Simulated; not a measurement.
Born–Oppenheimer molecular dynamics of C2H7N (10 atoms, charge 0, multiplicity 1). It starts at the highest image of a converged band. Of that band: Neighbouring images differ by up to 2.3 eV, so the band resolves the path poorly. A vibrational analysis at the climbing image gives one clearly imaginary mode, 1022i cm⁻¹: a first-order saddle point.

Theory: RKS r2SCANh-D4/def2-SVP.

```
ensemble                      : NVE (velocity Verlet)
time step                     : 0.5 fs
steps asked                   : 200
starting velocities drawn for : 100 K
seed                          : 4204
```

Frames 2.5 fs apart, positions in Å, forces in eV/Å.

Velocities at 45.0 fs (Å/ps):

```
N -18.32 -10.71 0.17
C 6.51 23.01 -0.38
H -5.34 5.91 -2.81
H -7.56 15.80 1.28
C 24.31 -14.71 1.16
H 7.00 -29.23 -16.11
H -10.27 -1.49 -15.93
H -91.55 91.31 34.45
H -1.44 -10.56 -11.17
H -3.55 -21.71 -1.36
```

```xyz
10
Properties=species:S:1:pos:R:3:forces:R:3 time_fs=45.0 energy_less_start_eV=-2.163 T=2184
N -1.278 -0.158 -0.043 -0.93 0.22 -0.14
C 0.109 -0.418 0.173 1.71 0.26 0.16
H 0.494 -1.206 -0.499 -0.27 -0.49 0.37
H 0.186 -0.784 1.224 0.56 0.29 -0.43
C 1.218 0.737 -0.135 -3.17 -0.38 0.08
H 2.059 0.339 0.443 0.27 1.30 0.82
H 1.586 0.512 -1.141 -0.38 0.69 -0.49
H 0.665 1.810 -0.051 2.06 -2.32 0.22
H -1.596 -0.664 -0.864 -0.22 0.19 0.01
H -1.846 -0.491 0.748 0.38 0.24 -0.59
10
Properties=species:S:1:pos:R:3:forces:R:3 time_fs=47.5 energy_less_start_eV=-1.032 T=1100
N -1.324 -0.184 -0.044 1.25 1.02 -1.08
C 0.128 -0.362 0.172 0.23 -1.43 -0.30
H 0.473 -1.202 -0.491 -0.22 -0.04 0.68
H 0.184 -0.735 1.215 0.58 0.30 -0.20
C 1.268 0.702 -0.132 -5.29 1.82 -0.56
H 2.093 0.301 0.433 0.76 1.01 0.99
H 1.550 0.531 -1.191 -0.24 0.86 0.18
H 0.517 1.945 0.035 3.25 -3.56 -0.27
H -1.605 -0.683 -0.888 -0.13 0.25 0.30
H -1.848 -0.542 0.734 -0.17 -0.21 0.26
10
Properties=species:S:1:pos:R:3:forces:R:3 time_fs=50.0 energy_less_start_eV=-1.150 T=1213
N -1.365 -0.205 -0.048 2.33 1.81 -0.54
C 0.149 -0.312 0.170 -1.02 -2.87 -0.59
H 0.439 -1.202 -0.444 0.04 -0.03 0.49
H 0.216 -0.670 1.196 0.34 0.14 0.47
C 1.292 0.676 -0.132 -4.36 2.79 -0.19
H 2.164 0.326 0.474 -0.47 1.06 -0.19
H 1.500 0.600 -1.231 0.12 0.58 0.79
H 0.559 1.872 0.107 3.22 -3.16 -0.53
H -1.623 -0.690 -0.897 -0.11 -0.05 -0.02
H -1.856 -0.604 0.730 -0.08 -0.27 0.30
10
Properties=species:S:1:pos:R:3:forces:R:3 time_fs=52.5 energy_less_start_eV=-1.991 T=2011
N -1.397 -0.219 -0.055 2.12 1.78 0.72
C 0.165 -0.277 0.165 -1.90 -4.13 0.10
H 0.408 -1.205 -0.370 0.33 -0.38 0.04
H 0.267 -0.595 1.202 -0.09 0.14 0.50
C 1.296 0.664 -0.132 -1.66 1.74 -0.03
H 2.209 0.410 0.507 -1.19 0.42 -1.01
H 1.458 0.702 -1.228 0.51 0.07 0.45
H 0.788 1.619 0.149 1.28 0.31 -0.03
H -1.646 -0.699 -0.906 0.04 -0.19 -0.14
H -1.867 -0.678 0.739 0.56 0.24 -0.61
10
Properties=species:S:1:pos:R:3:forces:R:3 time_fs=55.0 energy_less_start_eV=-1.034 T=1107
N -1.420 -0.226 -0.059 2.22 1.58 0.22
C 0.171 -0.262 0.161 -2.19 -4.25 1.30
H 0.396 -1.230 -0.293 0.48 -0.39 -0.19
H 0.312 -0.511 1.234 -0.55 0.19 -0.12
C 1.292 0.653 -0.136 1.51 -6.14 -3.80
H 2.193 0.515 0.484 0.07 -1.19 -0.63
H 1.445 0.810 -1.200 0.61 -0.12 -0.31
H 1.060 1.463 0.222 -2.96 10.05 3.64
H -1.667 -0.717 -0.921 0.33 0.09 0.28
H -1.848 -0.741 0.718 0.47 0.19 -0.38
10
Properties=species:S:1:pos:R:3:forces:R:3 time_fs=57.5 energy_less_start_eV=-1.399 T=1450
N -1.433 -0.225 -0.062 2.77 1.65 -0.45
C 0.167 -0.268 0.163 -1.97 -3.44 1.67
H 0.411 -1.274 -0.225 0.35 0.07 -0.12
H 0.326 -0.417 1.261 -0.77 -0.02 -0.40
C 1.293 0.626 -0.153 -1.53 5.92 0.60
H 2.182 0.553 0.427 1.31 -1.86 0.19
H 1.466 0.911 -1.188 0.28 -0.20 -0.37
H 1.198 1.730 0.431 -0.83 -2.04 -1.76
H -1.669 -0.731 -0.922 0.41 0.21 0.18
H -1.803 -0.796 0.678 -0.01 -0.27 0.46
10
Properties=species:S:1:pos:R:3:forces:R:3 time_fs=60.0 energy_less_start_eV=-0.668 T=747
N -1.434 -0.218 -0.067 2.84 0.81 0.49
C 0.152 -0.290 0.173 -1.28 -1.88 0.92
H 0.447 -1.316 -0.164 0.11 0.39 0.01
H 0.294 -0.325 1.268 -0.66 -0.32 -0.02
C 1.288 0.623 -0.168 0.00 5.92 1.09
H 2.234 0.486 0.374 -0.13 -1.29 -0.31
H 1.504 0.999 -1.193 -0.30 -0.54 0.31
H 1.279 1.931 0.563 -0.79 -3.37 -2.17
H -1.647 -0.734 -0.915 0.24 0.07 -0.36
H -1.756 -0.861 0.658 -0.03 0.20 0.04
10
Properties=species:S:1:pos:R:3:forces:R:3 time_fs=62.5 energy_less_start_eV=-0.895 T=967
N -1.423 -0.207 -0.070 2.60 -0.57 0.77
C 0.132 -0.323 0.188 -0.41 0.13 0.18
H 0.489 -1.337 -0.102 -0.12 0.24 0.02
H 0.225 -0.251 1.273 -0.30 -0.49 0.35
C 1.283 0.650 -0.177 1.04 4.34 2.24
H 2.281 0.344 0.303 -1.45 -0.35 -0.79
H 1.524 1.055 -1.185 -0.55 -0.66 0.14
H 1.313 1.934 0.566 -0.77 -3.69 -2.14
H -1.611 -0.731 -0.926 0.11 0.25 -0.27
H -1.711 -0.914 0.640 -0.16 0.79 -0.48
10
Properties=species:S:1:pos:R:3:forces:R:3 time_fs=65.0 energy_less_start_eV=-2.057 T=2080
N -1.401 -0.199 -0.070 2.37 -1.04 -0.42
C 0.109 -0.354 0.203 0.36 2.13 0.35
H 0.525 -1.344 -0.041 -0.25 -0.13 -0.08
H 0.138 -0.207 1.295 0.14 -0.60 0.03
C 1.282 0.698 -0.176 0.46 0.85 2.25
H 2.248 0.180 0.189 -1.30 0.58 -0.54
H 1.513 1.073 -1.172 -0.49 -0.51 -0.75
H 1.301 1.722 0.445 -0.62 -2.19 -0.96
H -1.568 -0.712 -0.952 0.00 0.56 0.12
H -1.679 -0.925 0.598 -0.68 0.35 0.00
10
Properties=species:S:1:pos:R:3:forces:R:3 time_fs=67.5 energy_less_start_eV=-0.804 T=902
N -1.368 -0.195 -0.071 1.84 -0.74 -1.05
C 0.089 -0.375 0.221 0.96 3.07 0.66
H 0.546 -1.357 0.016 -0.38 -0.15 -0.16
H 0.060 -0.198 1.319 0.59 -0.59 -0.23
C 1.284 0.743 -0.169 -0.43 -14.83 -8.20
H 2.141 0.049 0.044 -0.19 1.14 0.22
H 1.472 1.061 -1.197 -0.64 -0.31 -0.49
H 1.253 1.466 0.323 -0.56 12.11 8.88
H -1.525 -0.662 -0.973 -0.16 0.45 -0.07
H -1.685 -0.915 0.557 -1.03 -0.17 0.45
10
Properties=species:S:1:pos:R:3:forces:R:3 time_fs=70.0 energy_less_start_eV=-1.916 T=1943
N -1.329 -0.194 -0.077 0.26 -1.00 -0.34
C 0.072 -0.382 0.242 1.52 2.39 0.50
H 0.544 -1.377 0.063 -0.48 0.13 -0.21
H 0.016 -0.223 1.332 0.83 -0.37 0.06
C 1.282 0.737 -0.187 -3.27 -0.39 0.96
H 2.029 -0.022 -0.087 1.73 0.36 0.94
H 1.392 1.031 -1.251 -0.74 0.12 0.31
H 1.184 1.663 0.543 0.78 -1.96 -1.52
H -1.492 -0.586 -1.000 -0.21 0.17 -0.39
H -1.748 -0.909 0.536 -0.42 0.55 -0.29
10
Properties=species:S:1:pos:R:3:forces:R:3 time_fs=72.5 energy_less_start_eV=-0.842 T=917
N -1.288 -0.197 -0.085 -1.66 -0.77 -0.56
C 0.064 -0.377 0.265 2.25 1.39 0.28
H 0.515 -1.391 0.098 -0.24 0.26 -0.32
H 0.020 -0.269 1.350 0.69 -0.06 0.44
C 1.264 0.722 -0.205 -3.46 0.63 2.38
H 2.010 -0.064 -0.167 1.60 0.78 0.91
H 1.270 1.008 -1.288 -0.55 0.36 0.80
H 1.151 1.832 0.737 0.98 -3.65 -3.34
H -1.469 -0.498 -1.046 0.02 0.17 0.08
H -1.836 -0.872 0.499 0.38 0.89 -0.66
```

Of the whole run (100 fs, mean temperature of the second half 1428 K): The conserved energy stayed within 2.9 meV per atom of its start (net change 0.18 meV per atom), so there is no drift, though single steps change it by up to 29 meV in the whole system, a sign of fast motions only just resolved. The kinetic energy rose, since the run started high on the potential surface and went downhill. It ends in pieces (C2H6N + H), so much of that is their flight and rotation, not heat. A run of 0.1 ps of so small a system gives no equilibrium averages. The orbitals stay closed-shell, which can raise the energy where a bond breaks towards radicals; this wasn't checked here.

The run took 2.9 min on 2 threads of Intel(R) Xeon(R) 6975P-C (Granite Rapids), with other jobs on the host, peak memory 0.16 GiB.
